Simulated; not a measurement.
**Lattice constants (Å)**

A. NaCl (rock salt, Fm-3m)
B. KCl (rock salt, Fm-3m)
C. RbCl (rock salt, Fm-3m)

Computed with an electronic-structure code (plane waves, PAW), the program's default PAW set. Each column's cells are at rest at that level. The structures are the rest points that the relaxations reached, not proven lowest. Distinct lengths of the conventional cell; for sheets those of the run's cell.

```csv
cell,PBE,r2SCAN (own geometry)
A,5.692,(withheld)
B,6.378,(withheld)
C,6.696,6.612
```

Problem. Complete the blanks.

Solution. 
- A, r2SCAN (own geometry): 5.606
- B, r2SCAN (own geometry): 6.290

The program is a first-principles code.
